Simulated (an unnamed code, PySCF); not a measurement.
Wanted: the gas-phase enthalpy of formation of CC(C)CN at 298 K. Reaction (SMILES): CC(C)CN + 3 C (CH4) → 3 CC (C2H6) [ethane] + CN (CH5N) [methanamine]; bond separation energy.

Each molecule is optimised on its own at B3LYP-D3(BJ)/def2-TZVP (unnamed code), one conformer each, not searched for the lowest. Correlated levels leave the core frozen unless marked. Open shells are spin-unrestricted. No spin-orbit coupling. Non-relativistic. CBS marks a two-point X^-3 extrapolation of the correlation energy; Hartree-Fock from the larger set. The bracket is a focal-point correction in the basis named. Thermal terms are rigid-rotor harmonic-oscillator values from B3LYP-D3(BJ) frequencies (unnamed code or PySCF) at 298.15 K and 1 atm. 1 Eh = 627.5095 kcal/mol. PBE is always shown; the other two functionals were drawn at random. The atomisation route leaves out scalar relativity and anharmonic zero-point terms, the atoms' spin-orbit terms, and in the frozen-core level the core correlation. Atomic data: G2/97 table in ASE.

Tabulated enthalpies of formation of the partners: C (CH4) -17.8 kcal/mol, ATcT 1.112; CC (C2H6) -20.0 kcal/mol, ATcT 1.112; CN (CH5N) -5.0 kcal/mol, ATcT 1.112. G2/97 and CRC values are older and not checked against later work.

```csv
level,computed ΔH of the reaction (kcal/mol),ΔHf by atomisation and measured atoms (kcal/mol)
PBE/def2-TZVPD (unnamed code),8.1,-40.4
B3LYP-D3(BJ)/def2-TZVPD (unnamed code + dftd3),9.7,-25.5
PBE0-D4/def2-TZVPD (unnamed code + dftd4),9.9,-28.6
"RI-MP2/CBS(cc-pVTZ,cc-pVQZ)+[CCSD(T)-MP2]/cc-pVTZ (unnamed code)",11.6,-22.8
```

Q: Derive ΔHf from the reaction at each level, and compare how far the levels part by the two routes.

A: 
The partners sum to -11.6 kcal/mol (products minus other reactants), so ΔHf = (-11.6 - ΔH):
- PBE/def2-TZVPD: -19.7; errors +3.9 by the reaction, -16.8 by atomisation
- B3LYP-D3(BJ)/def2-TZVPD: -21.3; errors +2.3 by the reaction, -1.9 by atomisation
- PBE0-D4/def2-TZVPD: -21.5; errors +2.1 by the reaction, -5.0 by atomisation
- RI-MP2/CBS(cc-pVTZ,cc-pVQZ)+[CCSD(T)-MP2]/cc-pVTZ: -23.2; errors +0.4 by the reaction, +0.8 by atomisation
All levels span 3.5 kcal/mol by the reaction and 17.6 by atomisation; without PBE they span 1.9 and 5.8. The errors are against the measured -23.6 kcal/mol (CRC Handbook).
